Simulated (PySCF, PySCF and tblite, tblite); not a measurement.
**Ethylamine (C₂H₇N): conformers and averaged spectra**

Which conformers does Ethylamine (C₂H₇N) (`CCN`) populate, and what do their averaged NMR parameters look like?

Programs: PySCF 2.14.0 with density-fitted response routines of our own, and tblite 0.8.0. All values are computed, except where a source is named. Atoms count from 0 throughout.

## 1. The starting structure

10 atoms, charge 0, multiplicity 1; geometry from: MMFF94s geometry.

Bonds of the start (Å): C0–C1 1.53, C0–H3 1.08, C0–H4 1.09, C0–H5 1.09, C1–H6 1.09, C1–H7 1.11, C1–N2 1.45, N2–H8 1.02, N2–H9 1.02.

## 2. GFN2-xTB relaxation, conformer 1

The job: settings as JSON, then the geometry in Å.

```
{"job": {"xc": "GFN2-xTB", "basis": "xTB", "kind": "relax"}, "charge": 0, "multiplicity": 1}
C      1.005600    -0.246000    -0.147000
C     -0.242600     0.645500    -0.111100
N     -1.404300    -0.120500     0.311900
H      1.211200    -0.666700     0.828900
H      0.870100    -1.065700    -0.852800
H      1.863900     0.341400    -0.458100
H     -0.416900     1.082200    -1.092200
H     -0.072600     1.471400     0.604000
H     -1.554400    -0.898100    -0.332700
H     -1.251300    -0.538700     1.226600
```

On the command line:

```console
$ OMP_NUM_THREADS=1 python ens_run.py task.json out
```

The driver reads the study from task.json and runs its stages one after another.

Log:

```text
step      E/eV     max force
  0    -292.62087    0.802
  1    -292.63295    0.274
  2    -292.63843    0.261
  3    -292.64445    0.157
  4    -292.64588    0.103
  5    -292.64775    0.128
  6    -292.64932    0.134
  7    -292.65044    0.088
  8    -292.65099    0.060
  9    -292.65156    0.092
 10    -292.65238    0.124
 11    -292.65328    0.114
 12    -292.65386    0.063
 13    -292.65411    0.055
 14    -292.65426    0.049
 15    -292.65442    0.050
 16    -292.65455    0.031
 17    -292.65455    0.031
 18    -292.65459    0.013
 19    -292.65461    0.018
 20    -292.65463    0.013
 21    -292.65464    0.009
 22    -292.65464    0.008
 23    -292.65465    0.009
 24    -292.65465    0.009
 25    -292.65465    0.003
```

Hardware: 1 thread of Arm Neoverse V1, shared host.

Relaxing gained 0.034 eV and moved the atoms by 0.04 Å on average (rms).

GFN2-xTB relaxation, conformer 2:

The job: settings as JSON, then the geometry in Å.

```
{"job": {"xc": "GFN2-xTB", "basis": "xTB", "kind": "relax"}, "charge": 0, "multiplicity": 1}
C     -1.058000    -0.007900     0.423800
C      0.090500     0.015300    -0.562600
N      1.347000     0.323300     0.142600
H     -1.187100     0.975100     0.905300
H     -2.000000    -0.236500    -0.093800
H     -0.927300    -0.764500     1.198600
H     -0.085800     0.762600    -1.334300
H      0.190000    -0.960500    -1.036900
H      2.118400     0.278500    -0.519200
H      1.521100    -0.380700     0.853900
```

Log:

```text
step      E/eV     max force
  0    -292.56385    0.875
  1    -292.58450    0.380
  2    -292.59011    0.256
  3    -292.59554    0.205
  4    -292.59885    0.161
  5    -292.60072    0.134
  6    -292.60204    0.113
  7    -292.60313    0.094
  8    -292.60368    0.050
  9    -292.60388    0.033
 10    -292.60388    0.033
 11    -292.60394    0.029
 12    -292.60415    0.030
 13    -292.60420    0.030
 14    -292.60434    0.026
 15    -292.60442    0.034
 16    -292.60453    0.036
 17    -292.60461    0.029
 18    -292.60470    0.021
 19    -292.60477    0.026
 20    -292.60482    0.022
 21    -292.60485    0.016
 22    -292.60488    0.014
 23    -292.60491    0.015
 24    -292.60494    0.018
 25    -292.60497    0.016
 26    -292.60500    0.017
 27    -292.60503    0.020
 28    -292.60507    0.019
 29    -292.60512    0.026
 30    -292.60518    0.026
 31    -292.60523    0.018
 32    -292.60526    0.013
 33    -292.60527    0.011
 34    -292.60529    0.010
 35    -292.60530    0.009
 36    -292.60531    0.008
 37    -292.60532    0.006
 38    -292.60532    0.007
 39    -292.60532    0.006
 40    -292.60533    0.004
```

Hardware: 1 thread of Arm Neoverse V1, shared host.

Gain 0.041 eV; displacement 0.04 Å root mean square.

## 3. DFT optimisation, start 1: PBE0-D3(BJ)/def2-SVP

The job: settings as JSON, then the geometry in Å.

```
{"job": {"kind": "geom", "xc": "PBE0", "basis": "def2-SVP", "d3": "d3bj", "grid": 1, "maxiter": 40}, "charge": 0, "multiplicity": 1}
C      1.037373    -0.241799    -0.155206
C     -0.232481     0.612334    -0.096435
N     -1.428167    -0.104470     0.309572
H      1.256441    -0.665740     0.823832
H      0.913497    -1.058735    -0.864840
H      1.886181     0.360904    -0.467730
H     -0.429097     1.044180    -1.081614
H     -0.088653     1.434468     0.610069
H     -1.609826    -0.869625    -0.332405
H     -1.296386    -0.506864     1.232231
```

Log:

```text
step      E/eV     max force
  0     -3671.12869   0.8565
  1     -3671.15202   0.1865
  2     -3671.15256   0.0061
```

It took 4.4 s on 1 thread of Arm Neoverse V1, shared host; peak memory 0.32 GiB.

The energy fell by 0.024 eV, and the atoms moved 0.02 Å (root mean square).

## 4. DFT optimisation, start 2: PBE0-D3(BJ)/def2-SVP

The job: settings as JSON, then the geometry in Å.

```
{"job": {"kind": "geom", "xc": "PBE0", "basis": "def2-SVP", "d3": "d3bj", "grid": 1, "maxiter": 40}, "charge": 0, "multiplicity": 1}
C     -1.069742    -0.008798     0.422126
C      0.098081    -0.018858    -0.555611
N      1.327102     0.329908     0.140316
H     -1.124925     0.956656     0.917063
H     -2.003794    -0.194322    -0.101612
H     -0.936952    -0.777936     1.180390
H     -0.063999     0.738209    -1.328408
H      0.146341    -1.003307    -1.054209
H      1.979320     0.779965    -0.492418
H      1.772729    -0.507670     0.501319
```

Log:

```text
step      E/eV     max force
  0     -3671.07607   0.7118
  1     -3671.11762   0.5050
  2     -3671.12101   0.2354
  3     -3671.12240   0.7643
  4     -3671.13138   0.0726
  5     -3671.13515   0.1495
  6     -3671.13641   0.3661
  7     -3671.13850   0.1178
  8     -3671.13935   0.0620
  9     -3671.13973   0.0511
 10     -3671.13972   0.0630
 11     -3671.13978   0.0028
```

Wall time 16 s (1 thread of Arm Neoverse V1, shared host); peak memory 0.32 GiB.

Gain 0.064 eV; displacement 0.17 Å root mean square.

## 5. Shieldings, conformer 1: wB97X-D/pcSseg-2

The job: settings as JSON, then the geometry in Å.

```
{"job": {"xc": "wB97X-D", "basis": "pcSseg-2", "kind": "nmr", "pop": true}, "charge": 0, "multiplicity": 1}
C      1.034448    -0.235430    -0.156083
C     -0.238291     0.600749    -0.093012
N     -1.440824    -0.099958     0.311847
H      1.269695    -0.673510     0.828307
H      0.927044    -1.067179    -0.872249
H      1.903381     0.365476    -0.470230
H     -0.424666     1.059689    -1.079475
H     -0.086220     1.448114     0.597874
H     -1.624918    -0.876299    -0.321956
H     -1.310767    -0.516999     1.232451
```

Log:

```text
coarse grid: 7576 points
cycle   1  E = -135.1549263405  dE =  1.100e-01  |g| = 3.281e-01  |ddm| = 1.855e+00
cycle   2  E = -135.1655607594  dE = -1.063e-02  |g| = 2.817e-01  |ddm| = 4.124e-01
cycle   3  E = -135.1809415266  dE = -1.538e-02  |g| = 3.323e-02  |ddm| = 1.565e-01
cycle   4  E = -135.1811609736  dE = -2.194e-04  |g| = 1.211e-02  |ddm| = 2.687e-02
cycle   5  E = -135.1811954935  dE = -3.452e-05  |g| = 3.544e-03  |ddm| = 1.245e-02
cycle   6  E = -135.1811991072  dE = -3.614e-06  |g| = 6.491e-04  |ddm| = 4.326e-03
final grid: 71016 points
cycle   7  E = -135.1860280225  dE = -1.497e-04  |g| = 6.254e-03  |ddm| = 4.095e-02
cycle   8  E = -135.1860311731  dE = -3.151e-06  |g| = 5.629e-03  |ddm| = 8.485e-03
cycle   9  E = -135.1860376258  dE = -6.453e-06  |g| = 4.558e-04  |ddm| = 2.981e-03
cycle  10  E = -135.1860376756  dE = -4.977e-08  |g| = 3.256e-04  |ddm| = 7.121e-04
cycle  11  E = -135.1860377011  dE = -2.551e-08  |g| = 4.453e-05  |ddm| = 2.412e-04
cycle  12  E = -135.1860377025  dE = -1.453e-09  |g| = 1.318e-05  |ddm| = 1.063e-04
cycle  13  E = -135.1860377027  dE = -1.372e-10  |g| = 5.073e-06  |ddm| = 3.593e-05
converged SCF energy = -135.1860377027

GIAO shielding tensors (ppm)
atom      isotropic    diamagn.    paramagn.     s11        s22        s33       span
  0 C      158.722     242.880     -84.158    138.954    153.209    184.002     45.048
  1 C      142.425     238.620     -96.195    120.041    140.542    166.693     46.652
  2 N      218.363     314.518     -96.155    194.895    220.270    239.925     45.031
  3 H       30.459      30.773      -0.315     27.538     28.599     35.239      7.701
  4 H       30.459      30.771      -0.312     27.538     28.598     35.240      7.702
  5 H       30.157      29.598       0.558     26.303     27.411     36.757     10.453
  6 H       28.780      29.635      -0.855     23.577     28.761     34.002     10.425
  7 H       28.781      29.638      -0.857     23.575     28.763     34.005     10.429
  8 H       31.084      31.918      -0.833     25.232     28.556     39.465     14.233
  9 H       31.087      31.925      -0.839     25.233     28.560     39.466     14.233
```

It took 18 s on 1 thread of Arm Neoverse V1, shared host; peak memory 0.97 GiB.

Key values: HOMO -8.81 eV, LUMO 2.28 eV; dipole 1.37 D.

Orbitals, density, ELF and potential are computed afterwards from the orbital file.

Frontier orbitals at wB97X-D/pcSseg-2, with the share of their density that lies nearest to each atom:

| orbital | energy (eV) | lies on |
| --- | --- | --- |
| HOMO | -8.81 | N2 63 %; H8, H9 about 8 % each; C0 8 % |
| LUMO | 2.28 | 4 H atoms about 16 % each; H5, H7 about 9 % each; H6 8 % |

ELF in a plane through or near 4 of the atoms.

Ten even steps from ' ' (0.00) to '@' (1.00):
```
                                                        
                                                        
                                                        
                                                        
                          ......                        
              ..        ::--==--..        ..            
          ::####**..    --++****::    --**##==..        
        --%%@@@@@@**::::==--..::==--++%%@@@@##==..      
        ++@@@@@@@@%%++++**::##--**##%%@@@@@@%%**..      
      ..**@@@@@@@@@@++++@@##--==@@++::@@@@%%##++..      
        --##@@@@@@==++==####++++##--++**##**==::        
          ..----====----++--....**####++==::..          
              ..::++****==..    ==++++==::..            
                ..--====::..    ::--::..                
                  ....::..                              
                                                        
                                                        
                                                        
                                                        
                                                        
```
The map spans 9.1 Å across and 7.8 Å up, centred on the molecule. Atoms in the plane (x, y in Å): C0 (-1.0, -0.3), C1 (0.2, 0.6), N2 (1.5, -0.1), H5 (-2.0, 0.3).

On the surface of density 0.002 e/bohr³ the electrostatic potential runs from -1.81 V near N2 to 1.38 V near H8.

## 6. Single-point energy, conformer 1: B3LYP/def2-TZVP

Changed since step 5:

```diff
@@ -1,2 +1,2 @@
-{"job": {"xc": "wB97X-D", "basis": "pcSseg-2", "kind": "nmr", "pop": true}, "charge": 0, "multiplicity": 1}
+{"job": {"xc": "B3LYP", "basis": "def2-TZVP", "kind": "sp"}, "charge": 0, "multiplicity": 1}
 C      1.034448    -0.235430    -0.156083
```

Log:

```text
coarse grid: 7576 points
cycle   1  E = -135.1904070470  dE =  4.961e-02  |g| = 4.418e-01  |ddm| = 1.981e+00
cycle   2  E = -135.1568685043  dE =  3.354e-02  |g| = 5.939e-01  |ddm| = 1.099e+00
cycle   3  E = -135.2381726091  dE = -8.130e-02  |g| = 5.009e-02  |ddm| = 7.074e-01
cycle   4  E = -135.2385667705  dE = -3.942e-04  |g| = 2.514e-02  |ddm| = 4.858e-02
cycle   5  E = -135.2387011255  dE = -1.344e-04  |g| = 5.507e-03  |ddm| = 1.848e-02
cycle   6  E = -135.2387079123  dE = -6.787e-06  |g| = 8.721e-04  |ddm| = 5.290e-03
final grid: 71016 points
cycle   7  E = -135.2323589622  dE = -3.402e-05  |g| = 5.929e-03  |ddm| = 2.963e-02
cycle   8  E = -135.2323532078  dE =  5.754e-06  |g| = 7.683e-03  |ddm| = 1.171e-02
cycle   9  E = -135.2323672676  dE = -1.406e-05  |g| = 4.036e-04  |ddm| = 6.600e-03
cycle  10  E = -135.2323672880  dE = -2.046e-08  |g| = 2.507e-04  |ddm| = 4.488e-04
cycle  11  E = -135.2323673010  dE = -1.300e-08  |g| = 3.385e-05  |ddm| = 1.668e-04
cycle  12  E = -135.2323673013  dE = -2.418e-10  |g| = 5.379e-06  |ddm| = 2.884e-05
converged SCF energy = -135.2323673013
```

Run time: 2.7 s. Hardware: 1 thread of Arm Neoverse V1, shared host; peak memory 0.58 GiB.

This run: HOMO -6.61 eV, LUMO 0.71 eV; dipole 1.32 D.

## 7. Shieldings, conformer 2: wB97X-D/pcSseg-2

The job: settings as JSON, then the geometry in Å.

```
{"job": {"xc": "wB97X-D", "basis": "pcSseg-2", "kind": "nmr", "pop": false}, "charge": 0, "multiplicity": 1}
C     -1.041096    -0.034333     0.418263
C      0.098722     0.041778    -0.579887
N      1.339081     0.401312     0.081249
H     -1.139811     0.917868     0.960763
H     -1.996613    -0.259157    -0.079352
H     -0.861875    -0.826500     1.164330
H     -0.128297     0.822656    -1.326078
H      0.143933    -0.913784    -1.147785
H      2.096457     0.477608    -0.594167
H      1.613657    -0.333601     0.731620
```

Log:

```text
coarse grid: 7576 points
cycle   1  E = -135.1541224331  dE =  1.175e-01  |g| = 3.334e-01  |ddm| = 1.862e+00
cycle   2  E = -135.1635556600  dE = -9.433e-03  |g| = 2.963e-01  |ddm| = 3.986e-01
cycle   3  E = -135.1808928859  dE = -1.734e-02  |g| = 3.030e-02  |ddm| = 1.652e-01
cycle   4  E = -135.1810796858  dE = -1.868e-04  |g| = 1.185e-02  |ddm| = 2.616e-02
cycle   5  E = -135.1811114601  dE = -3.177e-05  |g| = 3.357e-03  |ddm| = 1.115e-02
cycle   6  E = -135.1811147110  dE = -3.251e-06  |g| = 5.994e-04  |ddm| = 3.700e-03
final grid: 71016 points
cycle   7  E = -135.1858893104  dE = -1.584e-04  |g| = 6.320e-03  |ddm| = 3.962e-02
cycle   8  E = -135.1858921277  dE = -2.817e-06  |g| = 5.745e-03  |ddm| = 8.265e-03
cycle   9  E = -135.1858989329  dE = -6.805e-06  |g| = 4.596e-04  |ddm| = 3.019e-03
cycle  10  E = -135.1858989789  dE = -4.601e-08  |g| = 3.099e-04  |ddm| = 5.868e-04
cycle  11  E = -135.1858990012  dE = -2.230e-08  |g| = 4.356e-05  |ddm| = 2.112e-04
cycle  12  E = -135.1858990023  dE = -1.125e-09  |g| = 1.412e-05  |ddm| = 8.172e-05
cycle  13  E = -135.1858990025  dE = -1.233e-10  |g| = 3.864e-06  |ddm| = 2.946e-05
converged SCF energy = -135.1858990025

GIAO shielding tensors (ppm)
atom      isotropic    diamagn.    paramagn.     s11        s22        s33       span
  0 C      164.316     240.657     -76.341    148.894    160.155    183.899     35.005
  1 C      143.047     237.705     -94.659    126.926    136.091    166.123     39.197
  2 N      222.906     310.672     -87.766    188.089    231.121    249.507     61.418
  3 H       30.110      29.196       0.914     26.852     27.975     35.502      8.650
  4 H       30.278      29.052       1.226     26.514     27.610     36.711     10.197
  5 H       30.505      30.082       0.423     27.079     28.712     35.725      8.646
  6 H       28.837      29.643      -0.806     24.498     28.078     33.936      9.438
  7 H       28.412      30.136      -1.724     23.152     27.886     34.198     11.046
  8 H       30.645      30.735      -0.089     23.660     27.691     40.585     16.924
  9 H       31.238      31.600      -0.361     24.754     29.444     39.516     14.762
```

Wall time 14 s (1 thread of Arm Neoverse V1, shared host); peak memory 0.97 GiB.

This run: HOMO -8.80 eV, LUMO 2.31 eV; dipole 1.34 D.

## 8. Single-point energy, conformer 2: B3LYP/def2-TZVP

Changed since step 7:

```diff
@@ -1,2 +1,2 @@
-{"job": {"xc": "wB97X-D", "basis": "pcSseg-2", "kind": "nmr", "pop": false}, "charge": 0, "multiplicity": 1}
+{"job": {"xc": "B3LYP", "basis": "def2-TZVP", "kind": "sp"}, "charge": 0, "multiplicity": 1}
 C     -1.041096    -0.034333     0.418263
```

Log:

```text
coarse grid: 7576 points
cycle   1  E = -135.1892248671  dE =  5.598e-02  |g| = 4.483e-01  |ddm| = 1.988e+00
cycle   2  E = -135.1483383145  dE =  4.089e-02  |g| = 6.236e-01  |ddm| = 8.562e-01
cycle   3  E = -135.2381931702  dE = -8.985e-02  |g| = 4.520e-02  |ddm| = 5.275e-01
cycle   4  E = -135.2384838905  dE = -2.907e-04  |g| = 2.573e-02  |ddm| = 4.411e-02
cycle   5  E = -135.2386266614  dE = -1.428e-04  |g| = 4.384e-03  |ddm| = 1.768e-02
cycle   6  E = -135.2386308042  dE = -4.143e-06  |g| = 8.611e-04  |ddm| = 3.485e-03
final grid: 71016 points
cycle   7  E = -135.2322578368  dE = -3.803e-05  |g| = 5.994e-03  |ddm| = 3.541e-02
cycle   8  E = -135.2322515627  dE =  6.274e-06  |g| = 7.876e-03  |ddm| = 1.012e-02
cycle   9  E = -135.2322662784  dE = -1.472e-05  |g| = 4.859e-04  |ddm| = 5.770e-03
cycle  10  E = -135.2322663151  dE = -3.672e-08  |g| = 2.482e-04  |ddm| = 4.427e-04
cycle  11  E = -135.2322663276  dE = -1.245e-08  |g| = 4.455e-05  |ddm| = 1.647e-04
cycle  12  E = -135.2322663280  dE = -4.314e-10  |g| = 5.837e-06  |ddm| = 4.070e-05
converged SCF energy = -135.2322663280
```

Wall time 2.6 s (1 thread of Arm Neoverse V1, shared host); peak memory 0.58 GiB.

Key values: HOMO -6.60 eV, LUMO 0.75 eV; dipole 1.30 D.

## 9. Couplings, conformer 1: B3LYP/pcJ-1

The job: settings as JSON, then the geometry in Å.

```
{"job": {"xc": "B3LYP", "basis": "pcJ-1", "kind": "j"}, "charge": 0, "multiplicity": 1}
C      1.034448    -0.235430    -0.156083
C     -0.238291     0.600749    -0.093012
N     -1.440824    -0.099958     0.311847
H      1.269695    -0.673510     0.828307
H      0.927044    -1.067179    -0.872249
H      1.903381     0.365476    -0.470230
H     -0.424666     1.059689    -1.079475
H     -0.086220     1.448114     0.597874
H     -1.624918    -0.876299    -0.321956
H     -1.310767    -0.516999     1.232451
```

Log:

```text
coarse grid: 7576 points
cycle   1  E = -135.1203215581  dE =  3.623e-02  |g| = 4.338e-01  |ddm| = 2.153e+00
cycle   2  E = -135.0954998263  dE =  2.482e-02  |g| = 5.549e-01  |ddm| = 8.364e-01
cycle   3  E = -135.1654718718  dE = -6.997e-02  |g| = 4.407e-02  |ddm| = 4.632e-01
cycle   4  E = -135.1657282911  dE = -2.564e-04  |g| = 2.377e-02  |ddm| = 4.239e-02
cycle   5  E = -135.1658459131  dE = -1.176e-04  |g| = 5.458e-03  |ddm| = 1.869e-02
cycle   6  E = -135.1658522947  dE = -6.382e-06  |g| = 6.808e-04  |ddm| = 4.182e-03
final grid: 71016 points
cycle   7  E = -135.1882810485  dE = -4.995e-05  |g| = 5.504e-03  |ddm| = 1.165e-02
cycle   8  E = -135.1882765652  dE =  4.483e-06  |g| = 7.049e-03  |ddm| = 9.394e-03
cycle   9  E = -135.1882883580  dE = -1.179e-05  |g| = 2.740e-04  |ddm| = 5.180e-03
cycle  10  E = -135.1882883578  dE =  2.352e-10  |g| = 2.630e-04  |ddm| = 3.178e-04
cycle  11  E = -135.1882883719  dE = -1.417e-08  |g| = 2.331e-05  |ddm| = 1.749e-04
cycle  12  E = -135.1882883720  dE = -1.045e-10  |g| = 3.811e-06  |ddm| = 1.954e-05
converged SCF energy = -135.1882883720

Indirect spin-spin couplings (Hz)
  i      j    bonds     total        FC       PSO       DSO        SD
  0 C    1 C    1     34.893    35.179    -0.451     0.165         -
  0 C    2 N    2      1.257     0.825     0.383     0.019     0.029
  0 C    3 H    1    131.010   129.159     1.279     0.571         -
  0 C    4 H    1    131.026   129.176     1.279     0.571         -
  0 C    5 H    1    129.049   127.226     1.281     0.542         -
  0 C    6 H    2     -0.320    -0.225     0.153    -0.247         -
  0 C    7 H    2     -0.316    -0.221     0.152    -0.247         -
  0 C    8 H    3      1.718     1.733     0.089    -0.104         -
  0 C    9 H    3      1.728     1.743     0.089    -0.104         -
  1 C    2 N    1     -3.912    -3.252     0.113    -0.064    -0.709
  1 C    3 H    2     -4.399    -4.389     0.202    -0.212         -
  1 C    4 H    2     -4.395    -4.384     0.202    -0.212         -
  1 C    5 H    2     -1.409    -1.418     0.232    -0.223         -
  1 C    6 H    1    138.100   136.697     0.596     0.807         -
  1 C    7 H    1    138.114   136.710     0.596     0.807         -
  1 C    8 H    2     -2.774    -2.793     0.456    -0.437         -
  1 C    9 H    2     -2.777    -2.797     0.456    -0.436         -
  2 N    3 H    3     -0.644    -0.688    -0.033     0.062     0.016
  2 N    4 H    3     -0.642    -0.687    -0.033     0.062     0.016
  2 N    5 H    3     -1.692    -1.800    -0.084     0.212    -0.021
  2 N    6 H    2     -3.444    -3.380    -0.176     0.107     0.005
  2 N    7 H    2     -3.455    -3.391    -0.176     0.107     0.006
  2 N    8 H    1    -64.205   -60.782    -2.992    -0.230    -0.201
  2 N    9 H    1    -64.196   -60.773    -2.992    -0.230    -0.201
  3 H    4 H    2    -13.001   -13.099     2.654    -2.556         -
  3 H    5 H    2    -14.298   -14.378     2.720    -2.639         -
  3 H    6 H    3     15.672    15.815     2.803    -2.946         -
  3 H    7 H    3      4.756     4.876     0.582    -0.702         -
  3 H    8 H    4     -0.419    -0.240     0.740    -0.919         -
  3 H    9 H    4     -0.263    -0.217    -1.050     1.003         -
  4 H    5 H    2    -14.292   -14.372     2.720    -2.639         -
  4 H    6 H    3      4.758     4.878     0.582    -0.702         -
  4 H    7 H    3     15.675    15.818     2.803    -2.946         -
  4 H    8 H    4     -0.264    -0.217    -1.047     1.001         -
  4 H    9 H    4     -0.419    -0.240     0.738    -0.917         -
  5 H    6 H    3      2.445     2.560     0.484    -0.598         -
  5 H    7 H    3      2.449     2.563     0.483    -0.597         -
  5 H    8 H    4     -0.941    -0.792     1.645    -1.794         -
  5 H    9 H    4     -0.940    -0.792     1.645    -1.794         -
  6 H    7 H    2    -16.477   -16.508     2.123    -2.093         -
  6 H    8 H    3      3.265     3.423     0.799    -0.957         -
  6 H    9 H    3     18.101    18.249     3.671    -3.819         -
  7 H    8 H    3     18.106    18.254     3.671    -3.819         -
  7 H    9 H    3      3.253     3.411     0.801    -0.959         -
  8 H    9 H    2    -10.184   -10.882     4.938    -4.240         -
```

It took 6.9 s on 1 thread of Arm Neoverse V1, shared host; peak memory 0.65 GiB.

This run: HOMO -6.49 eV, LUMO 1.14 eV; dipole 1.35 D.

[end of part 1 of 2]
